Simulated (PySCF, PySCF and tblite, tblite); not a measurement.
# Formic acid (CH₂O₂): conformers and averaged spectra

Aim: find the conformers of Formic acid (CH₂O₂) (`O=CO`), weigh them, and average their properties.

Programs: PySCF 2.14.0 with density-fitted response routines of our own, and tblite 0.8.0. All values are computed, except where a source is named. Atoms count from 0 throughout.

## 1. The starting structure

5 atoms, charge 0, multiplicity 1; geometry from: MMFF94s geometry.

Bonds of the start (Å): C1–H3 1.09, C1–O2 1.36, O0–C1 1.21, O2–H4 0.98.

## 2. GFN2-xTB relaxation, conformer 1

Job settings and geometry (Å):

```
{"job": {"xc": "GFN2-xTB", "basis": "xTB", "kind": "relax"}, "charge": 0, "multiplicity": 1}
O     -0.578600     1.180200     0.003400
C     -0.424400    -0.016600     0.036300
O      0.809000    -0.574000    -0.059100
H     -1.198100    -0.781000     0.162700
H      1.400700     0.194300    -0.160500
```

Run with:

```bash
$ OMP_NUM_THREADS=1 python ens_run.py task.json out
```

The driver reads the study from task.json and runs its stages one after another.

The log of the run:

```text
step      E/eV     max force
  0    -306.95662    1.437
  1    -306.98788    1.211
  2    -306.99754    0.806
  3    -307.00444    0.324
  4    -307.01158    0.292
  5    -307.02069    0.349
  6    -307.02458    0.192
  7    -307.02573    0.079
  8    -307.02608    0.074
  9    -307.02622    0.051
 10    -307.02626    0.018
 11    -307.02626    0.018
 12    -307.02626    0.015
 13    -307.02627    0.011
 14    -307.02627    0.004
 15    -307.02627    0.002
```

Gain 0.070 eV; displacement 0.06 Å root mean square.

## 3. Shieldings, conformer 1: PBE0/pcSseg-1 in dichloromethane

Job settings and geometry (Å):

```
{"job": {"xc": "PBE0", "basis": "pcSseg-1", "solvent": "dichloromethane", "kind": "nmr", "pop": true}, "charge": 0, "multiplicity": 1}
O     -0.646916     1.178543     0.008401
C     -0.416739     0.008672     0.040372
O      0.780754    -0.542893    -0.059577
H     -1.176310    -0.779000     0.158263
H      1.467833     0.137530    -0.164644
```

The log of the run:

```text
coarse grid: 4504 points
cycle   1  E = -189.3898985699  dE =  5.283e-01  |g| = 8.392e-01  |ddm| = 1.887e+00
cycle   2  E = -189.1758481279  dE =  2.141e-01  |g| = 1.375e+00  |ddm| = 1.109e+00
cycle   3  E = -189.5085439285  dE = -3.327e-01  |g| = 1.916e-01  |ddm| = 7.599e-01
cycle   4  E = -189.5145472564  dE = -6.003e-03  |g| = 5.674e-02  |ddm| = 1.205e-01
cycle   5  E = -189.5150733463  dE = -5.261e-04  |g| = 9.357e-03  |ddm| = 2.992e-02
cycle   6  E = -189.5150916345  dE = -1.829e-05  |g| = 2.247e-03  |ddm| = 6.915e-03
cycle   7  E = -189.5150925546  dE = -9.201e-07  |g| = 4.091e-04  |ddm| = 1.400e-03
final grid: 44368 points
cycle   8  E = -189.5523057535  dE = -4.446e-06  |g| = 9.393e-03  |ddm| = 1.029e-02
cycle   9  E = -189.5522821199  dE =  2.363e-05  |g| = 1.498e-02  |ddm| = 1.078e-02
cycle  10  E = -189.5523201252  dE = -3.801e-05  |g| = 1.467e-03  |ddm| = 7.094e-03
cycle  11  E = -189.5523204960  dE = -3.708e-07  |g| = 1.233e-04  |ddm| = 7.568e-04
cycle  12  E = -189.5523204986  dE = -2.602e-09  |g| = 1.870e-05  |ddm| = 7.112e-05
cycle  13  E = -189.5523204986  dE = -6.690e-11  |g| = 6.029e-06  |ddm| = 1.636e-05
converged SCF energy = -189.5523204986

GIAO shielding tensors (ppm)
atom      isotropic    diamagn.    paramagn.     s11        s22        s33       span
  0 O      -82.870     401.312    -484.182   -330.925   -191.445    273.760    604.684
  1 C       20.350     247.746    -227.396    -81.349     58.441     83.959    165.308
  2 O      123.800     392.843    -269.042    -44.491    174.984    240.907    285.398
  3 H       23.695      27.128      -3.433     20.020     23.858     27.208      7.187
  4 H       24.560      30.651      -6.091     19.753     21.786     32.141     12.388
```

Wall time 2.6 s (1 thread of Arm Neoverse V2, shared host); peak memory 0.3 GiB.

In short: HOMO -8.46 eV, LUMO 0.22 eV; dipole 2.02 D.

The fields below are evaluated on a grid from the run's orbitals.

Frontier orbitals at PBE0/pcSseg-1, with the share of their density that lies nearest to each atom:

```
orbital  energy (eV)                    lies on
   HOMO        -8.46  O0 74 %; H3 11 %; O2 10 %
   LUMO         0.22  C1 46 %; O0 28 %; O2 13 %
```

ELF in a plane through or near 5 of the atoms.

Ten even steps from '0' (0.00) to '9' (1.00):
```
0000000000000000000000000000
0000000000000000000000000000
0000000000000000000000000000
0000000000000000000000000000
0000000001221000022100000000
0000000024554100489730000000
0000000147887403999994000000
0000000147888627999997100000
0000000257554748999996100000
0000014788746823598620000000
0000027999965512342000000000
0000017899610277775320000000
0000003775201473288752000000
0000000000004785388763000000
0000000000025788887631000000
0000000000014577765310000000
0000000000000122211000000000
0000000000000000000000000000
0000000000000000000000000000
0000000000000000000000000000
```
The map spans 8.1 Å across and 7.5 Å up, centred on the molecule. Atoms in the plane (x, y in Å): O0 (0.7, -1.2), C1 (0.4, 0.0), O2 (-0.8, 0.5), H3 (1.2, 0.8), H4 (-1.5, -0.2).

On the surface of density 0.002 e/bohr³ the electrostatic potential runs from -1.79 V near O0 to 2.98 V near H4.

## 4. Couplings, conformer 1: B3LYP/pcJ-1

Job settings and geometry (Å):

```
{"job": {"xc": "B3LYP", "basis": "pcJ-1", "kind": "j"}, "charge": 0, "multiplicity": 1}
O     -0.646916     1.178543     0.008401
C     -0.416739     0.008672     0.040372
O      0.780754    -0.542893    -0.059577
H     -1.176310    -0.779000     0.158263
H      1.467833     0.137530    -0.164644
```

The log of the run:

```text
coarse grid: 4504 points
cycle   1  E = -189.5752419728  dE =  5.440e-01  |g| = 9.391e-01  |ddm| = 1.789e+00
cycle   2  E = -189.1617464705  dE =  4.135e-01  |g| = 1.766e+00  |ddm| = 1.505e+00
cycle   3  E = -189.7104492686  dE = -5.487e-01  |g| = 3.291e-01  |ddm| = 1.145e+00
cycle   4  E = -189.7285379674  dE = -1.809e-02  |g| = 8.905e-02  |ddm| = 2.061e-01
cycle   5  E = -189.7297698880  dE = -1.232e-03  |g| = 1.660e-02  |ddm| = 4.468e-02
cycle   6  E = -189.7298251726  dE = -5.528e-05  |g| = 4.251e-03  |ddm| = 1.221e-02
cycle   7  E = -189.7298286599  dE = -3.487e-06  |g| = 6.556e-04  |ddm| = 2.888e-03
final grid: 44368 points
cycle   8  E = -189.7711471525  dE = -9.285e-05  |g| = 4.881e-03  |ddm| = 7.490e-03
cycle   9  E = -189.7711366511  dE =  1.050e-05  |g| = 8.890e-03  |ddm| = 6.143e-03
cycle  10  E = -189.7711502395  dE = -1.359e-05  |g| = 1.228e-03  |ddm| = 4.852e-03
cycle  11  E = -189.7711504450  dE = -2.055e-07  |g| = 6.141e-04  |ddm| = 8.973e-04
cycle  12  E = -189.7711505096  dE = -6.459e-08  |g| = 9.918e-05  |ddm| = 2.899e-04
cycle  13  E = -189.7711505113  dE = -1.702e-09  |g| = 1.014e-05  |ddm| = 6.425e-05
cycle  14  E = -189.7711505113  dE = -1.830e-11  |g| = 1.656e-06  |ddm| = 7.454e-06
converged SCF energy = -189.7711505113

Indirect spin-spin couplings (Hz)
  i      j    bonds     total        FC       PSO       DSO        SD
  0 O    1 C    1     26.326    15.300    13.802    -0.066    -2.711
  0 O    2 O    2     -7.000    -0.237    -7.983    -0.050     1.269
  0 O    3 H    2     -9.595   -10.810     1.078     0.467    -0.330
  0 O    4 H    3      1.763    -1.447     2.547     0.112     0.552
  1 C    2 O    1     34.516    27.244     7.077    -0.109     0.304
  1 C    3 H    1    227.324   226.438    -0.727     1.170     0.443
  1 C    4 H    2     -6.871    -5.214    -0.806    -0.714    -0.137
  2 O    3 H    2    -47.888   -48.642     0.508     0.203     0.043
  2 O    4 H    1    -75.261   -64.817   -10.139    -0.307     0.002
  3 H    4 H    3     17.796    18.216     4.641    -5.044    -0.017
```

It took 2.5 s on 1 thread of Arm Neoverse V2, shared host; peak memory 0.35 GiB.

This run: HOMO -8.18 eV, LUMO -0.18 eV; dipole 1.66 D.

## 5. The ensemble: properties at PBE0/pcSseg-1 in dichloromethane

Job settings and geometry (Å):

```
{"job": {"study": "conf", "smiles": "O=CO", "search": {"seed": 150, "n_embed": 60, "ff_keep": 14, "window": 3.0, "nmax": 10, "temps": [150, 200, 250, 298.15, 400], "t_ref": 298.15, "order": 0.002}, "level": {"nmr": {"xc": "PBE0", "basis": "pcSseg-1", "solvent": "dichloromethane"}, "j": {"xc": "B3LYP", "basis": "pcJ-1"}}, "kind": "conf"}, "charge": 0, "multiplicity": 1}
O     -0.646916     1.178543     0.008401
C     -0.416739     0.008672     0.040372
O      0.780754    -0.542893    -0.059577
H     -1.176310    -0.779000     0.158263
H      1.467833     0.137530    -0.164644
```

The log of the run:

```text
conformer  sym    E(xTB)   E(DFT)   G(298.15 K)  weight  dipole/D
    1     Cs      0.000    0.000    0.000   1.0000    2.024

mean shielding (ppm) by class
class atoms           150 K      200 K      250 K   298.15 K      400 K
  0 O  0             -82.87     -82.87     -82.87     -82.87     -82.87
  1 C  1              20.35      20.35      20.35      20.35      20.35
  2 O  2              123.8      123.8      123.8      123.8      123.8
  3 H  3             23.695     23.695     23.695     23.695     23.695
  4 H  4              24.56      24.56      24.56      24.56      24.56
```

The search (ETKDG, MMFF94s, GFN2-xTB) embedded 60 structures, kept 1 distinct ones after the force field and 1 after xTB; 1 was carried on (window 3.0 kcal/mol at the search's own energies). Energies: PBE0/pcSseg-1 in dichloromethane with D3(BJ).

The conformers at 298 K:

```
no.  group  mirror pair  ΔE xTB  ΔE DFT    ΔG  weight (%)  μ (D)  O0–C1–O2–H4 (°)        A, B, C (GHz)
  1     Cs           no    0.00    0.00  0.00       100.0   2.02                0  79.22, 12.25, 10.61
```

Energies in kcal/mol. ΔG holds xTB vibrations and rotation, symmetry numbers and mirror pairs.

Shifts against references run at the same level (¹³C TMS 187.7, ¹⁷O H2O 343.2, ¹H TMS 31.69 ppm of shielding), by class of atoms, at 298 K:

```
atoms                           environment  average
   C1                carboxylic acid carbon    167.4
   H3  hydrogen on a carboxylic acid carbon     8.00
   H4   hydrogen on an acid hydroxyl oxygen     7.13
   O0                       carbonyl oxygen    426.1
   O2                  acid hydroxyl oxygen    219.4
```

Couplings (Hz, B3LYP/pcJ-1; one pair named for each class), from conformers that hold 100 % of the weight:

```
 pair  bonds  average
C1–H3      1    227.3
O2–H4      1    -75.3
C1–O2      1     34.5
O0–C1      1     26.3
O2–H3      2    -47.9
O0–H3      2     -9.6
O0–O2      2     -7.0
C1–H4      2     -6.9
H3–H4      3     17.8
O0–H4      3      1.8
```

Effective distances for nuclear Overhauser effects, ⟨r⁻⁶⟩^(−1/6) over all pairs of two classes (Å): H3···H4 2.82.

## 6. Summary of results

| quantity | value |
| --- | --- |
| conformers | 1; the first in weight is no. 1 (Cs), 100 % at 298 K |
| root-mean-square dipole | 2.02 D |
| averaged ¹³C shifts (PBE0/pcSseg-1 in dichloromethane) | 167.4 ppm |
| averaged ¹H shifts (PBE0/pcSseg-1 in dichloromethane) | 8.00, 7.13 ppm |

What this shows: The search found one conformer in the window, so the averages are its own values. Protons on O, N, S or Se exchange and bind to solvent, so their values hold for the lone molecule only.
